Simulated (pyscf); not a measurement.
SiH₄ (SMILES [SiH4]) + H₃Si–Te• (SMILES [SiH3][Te]) → H₃Si–Te–SiH₃ (SMILES [SiH3][Te][SiH3]) + H• (SMILES [H]), a substitution at Si (doublet surface; H–Si broken, Si–Te formed). Single points on ωB97X-D3(BJ)/def2-SVP structures (PySCF, gas phase). Energies in kcal/mol from the separated reactants.

Small-basis levels: PySCF, no dispersion term, spherical d functions. AM1 to PM7: differences of heats of formation from MOPAC, which are fitted to 298 K values and so differ in kind from electronic energies by zero-point and thermal terms. Open shells are spin-unrestricted. 

```
level                   barrier  reaction energy
----------------------  -------  ---------------
HF/6-31G*+LANL2DZ          51.8            +34.5
MP2/6-31G*+LANL2DZ         41.7            +27.6
SVWN5/6-31G*+LANL2DZ       15.0            +25.9
BP86/6-31G*+LANL2DZ        27.3            +32.2
PBE/6-31G*+LANL2DZ         24.1            +27.1
B3LYP/LANL2DZ              40.6            +40.4
B3LYP/6-31G*+LANL2DZ       35.1            +35.4
PBE/def2-SVP               21.1            +23.8
B3LYP/def2-SVP              [?]            +31.9
AM1                        15.7            +26.2
PM6                       -42.9            -46.4
PM7                       178.5           +216.3
ωB97M-D3(BJ)/def2-TZVP      [?]            +28.1
```

Task: What belongs in the gaps?

Result: 
- B3LYP/def2-SVP, barrier: 31.8
- ωB97M-D3(BJ)/def2-TZVP, barrier: 31.5

Against the last row the barrier runs from -74.4 (PM6) to +147.0 kcal/mol (PM7). At SVWN5/6-31G*+LANL2DZ, BP86/6-31G*+LANL2DZ, PBE/6-31G*+LANL2DZ, B3LYP/6-31G*+LANL2DZ, PBE/def2-SVP, B3LYP/def2-SVP, AM1, PM6, PM7 this geometry lies under one side, so the entry may be no barrier of that level: it is a single point on another level's saddle. ωB97M-D3(BJ)/def2-TZVP has limits of its own. This is the saddle that the search found; another between the same sides may lie lower. The angle at the attacked Si is 178°. In the def2 sets elements past Kr carry core potentials, without spin-orbit coupling.
